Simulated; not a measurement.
in.yaml

```yaml
crystal:
  periodic: [false, false, false]
  atoms:
    - {symbol: H, position_ang: [-2.738293, 0.054876, 0.000000]}
    - {symbol: H, position_ang: [-1.344293, 0.054876, 0.000000]}
    - {symbol: Si, position_ang: [0.095707, 0.054876, 0.000000]}
    - {symbol: H, position_ang: [0.707888, -0.819409, 1.090012]}
    - {symbol: H, position_ang: [0.707888, -0.819409, -1.090012]}
basis:
  gaussian: {orbitals: cc-pVDZ}
correlation: {active_space: {ras: {orbitals: [4, 0, 29], electrons: 8, max_holes: 2, max_particles: 2}, fixed_orbitals: true}}
```

```sh
$ dft run in.yaml --threads 1 --pin off --events-out ev --progress --plain --max-ram 2393MiB
```

Log:

```
357 factors; integrals over basis functions are off by at most 1.9e-3 eV
mean field evaluation 1: about -7918.7308 eV, gradient 8.6e0 eV
mean field evaluation 2: about -7918.7321 eV, gradient 8.6e0 eV
mean field evaluation 4: about -7919.1550 eV, gradient 6.8e-1 eV
mean field evaluation 8: about -7919.1575 eV, gradient 3.2e-4 eV
mean field -7919.15753266 eV, -291.0236715276 hartree, gradient 1.2e-6 eV, S^2 0.000000; 0 other end points of the search recorded, 0 dependent functions left out
reference -7919.15753266 eV, -291.0236715276 hartree; 9, 9 occupied and 29, 29 virtual orbitals, 357 factors
state -7924.05224265 eV, -291.2035488019 hartree
Total energy: -7924.05224265 eV, -291.2035488019 hartree
```

Natural occupations: 1.9746 1.9653 1.9652 1.7437 0.2461 0.0214 0.0155 0.0135 0.0081 0.0068 0.0065 0.0057 0.0056 0.0035 0.0031 0.0028 0.0023 0.0018 0.0017 0.0015 0.0011 0.0007 0.0007 0.0006.

Ran on 1 thread of Arm Neoverse V2, shared host: 0.42 s wall, 0.29 GiB peak host memory.
